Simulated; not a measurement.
```yaml
crystal:
  periodic: [false, false, false]
  atoms:
    - {symbol: O, position_ang: [-0.346496, 0.520564, -1.514176]}
    - {symbol: C, position_ang: [0.634343, 0.747978, -0.559815]}
    - {symbol: S, position_ang: [1.340630, -0.751743, 0.213001]}
    - {symbol: P, position_ang: [-0.229028, -1.505027, 1.375132]}
    - {symbol: H, position_ang: [-1.121498, 0.153838, -1.077245]}
    - {symbol: H, position_ang: [0.290937, 1.400399, 0.250379]}
    - {symbol: H, position_ang: [1.477891, 1.218692, -1.067420]}
    - {symbol: H, position_ang: [-1.271542, -1.541473, 0.404387]}
    - {symbol: H, position_ang: [-0.686737, -0.289528, 1.958556]}
basis:
  gaussian: {orbitals: cc-pVTZ-DK}
total_charge: 1
magnetization: {spin_polarized: true, initial_magnetization: 1}
hamiltonian: {xc: {name: wB97X-V}}
accuracy: high
scf: {lower_state_search: light}
output: {forces: true}
```

```sh
$ dft run in.yaml --threads 2 --pin off --events-out ev --progress --plain --max-ram 4352MiB
```

Output, abridged:

```
Functional definition: wB97X-V
3573 factors; integrals over basis functions are off by at most 3.9e-9 eV
449 factors; integrals over basis functions are off by at most 1.4e-9 eV
mean field evaluation 1: about -23322.6676 eV, gradient 4.6e1 eV
mean field evaluation 2: about -23305.0719 eV, gradient 7.6e1 eV
mean field evaluation 4: about -23331.2033 eV, gradient 3.4e0 eV
mean field evaluation 8: about -23331.4526 eV, gradient 9.0e-1 eV
mean field evaluation 16: about -23331.7982 eV, gradient 1.1e0 eV
mean field evaluation 32: about -23331.8115 eV, gradient 1.5e0 eV
mean field -23331.89257195 eV, -857.4312370942 hartree, gradient 7.8e-8 eV, S^2 0.755207; 4 other end points of the search recorded, 0 dependent functions left out
reference -23331.89257179 eV, -857.4312370884 hartree; 25, 24 occupied and 173, 174 virtual orbitals, 3573 factors
Total energy: -23331.89257179 eV, -857.4312370884 hartree
Relativity: scalar
Atom 0 at    -0.346496     0.520564    -1.514176 Å, force     0.584440    -0.733847     0.591640 eV/Å
Atom 1 at     0.634343     0.747978    -0.559815 Å, force    -0.090872     1.426709    -0.783359 eV/Å
Atom 2 at     1.340630    -0.751743     0.213001 Å, force     0.155199     0.137532    -0.630738 eV/Å
Atom 3 at    -0.229028    -1.505027     1.375132 Å, force    -0.984809    -1.080117     1.268074 eV/Å
Atom 4 at    -1.121498     0.153838    -1.077245 Å, force    -0.379437     0.181127    -0.159267 eV/Å
Atom 5 at     0.290937     1.400399     0.250379 Å, force     0.121864    -0.124247     0.237952 eV/Å
Atom 6 at     1.477891     1.218692    -1.067420 Å, force     0.024084    -0.009000    -0.000208 eV/Å
Atom 7 at    -1.271542    -1.541473     0.404387 Å, force     0.303534     0.002327    -0.226548 eV/Å
Atom 8 at    -0.686737    -0.289528     1.958556 Å, force     0.265998     0.199516    -0.297545 eV/Å
Dipole moment:    -0.077235     0.116700     0.327092 e Å
```

Hardware: 2 threads of an Intel Xeon Platinum 8259CL on a shared host. Wall time 2.5 min, peak host memory 1.9 GiB.
